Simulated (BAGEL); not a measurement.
**C4H6 (methylenecyclopropane) in BAGEL**

Wanted: a single-point energy of C4H6 (methylenecyclopropane).

The results are computed with BAGEL 1.2.2.

**1. The system as given**

The species is C4H6 (10 atoms), typed as a singlet with charge 0. SMILES: `C=C1CC1`. The shape is that of a PBE0-D4/def2-TZVP optimisation.

Bond lengths: C1–C2 1.314 Å, C2–C3 1.458 Å, C2–C4 1.458 Å, C3–C4 1.528 Å, C1–H5 1.085 Å, C1–H6 1.085 Å, C3–H7 1.085 Å, C3–H8 1.085 Å, C4–H9 1.085 Å, C4–H10 1.085 Å. Some angles: C1–C2–C3 148.4°, C1–C2–C4 148.4°, C3–C2–C4 63.2°, C2–C3–C4 58.4°, C2–C4–C3 58.4°, C2–C1–H5 121.2°, C2–C1–H6 121.2°, C2–C3–H7 118.7°, C2–C3–H8 118.7°, C4–C3–H7 117.7°.

**2. The input as written**

File input.json:

```json
{ "bagel" : [

{
  "title" : "molecule",
  "basis" : "def2-sv_p_.json",
  "df_basis" : "svp-jkfit",
  "angstrom" : true,
  "geometry" : [
    { "atom" : "C", "xyz" : [      -1.246550,       0.749310,      -0.827290 ] },
    { "atom" : "C", "xyz" : [      -0.267200,       0.160900,      -0.177320 ] },
    { "atom" : "C", "xyz" : [       0.559730,      -1.024530,       0.014480 ] },
    { "atom" : "C", "xyz" : [       0.756050,       0.233700,       0.858730 ] },
    { "atom" : "H", "xyz" : [      -1.784520,       0.237140,      -1.617880 ] },
    { "atom" : "H", "xyz" : [      -1.546990,       1.765000,      -0.593050 ] },
    { "atom" : "H", "xyz" : [       0.122140,      -1.892780,       0.496620 ] },
    { "atom" : "H", "xyz" : [       1.316520,      -1.257730,      -0.727620 ] },
    { "atom" : "H", "xyz" : [       1.642590,       0.831980,       0.674530 ] },
    { "atom" : "H", "xyz" : [       0.448240,       0.197000,       1.898790 ] }
  ]
},

{
  "title" : "hf"
},

{
  "title" : "casscf",
  "nstate" : 2,
  "nact" : 2,
  "nclosed" : 14,
  "active" : [9, 17],
  "maxiter" : 200,
  "natocc" : true
},

{
  "title" : "print",
  "file" : "orbitals.molden",
  "orbitals" : true
},

]}
```

Launch:

```
$ BAGEL_NUM_THREADS=1 BAGEL input.json > input.out
```

The program printed:

```text
* using 1 threads per process
  ERROR: EXCEPTION RAISED:  Syntax error near line 42 of input.json.  Expected a value but did not find one...  probably you have an extra comma.
```

Wall time 0.16 s (1 thread of Arm Neoverse V2, shared host).

**3. Diagnosis**

The input was rejected.

The log says `ERROR: EXCEPTION RAISED:  Syntax error near line 42 of input.json.  Expected a value but did not find one...  probably you have an extra comma.`. 
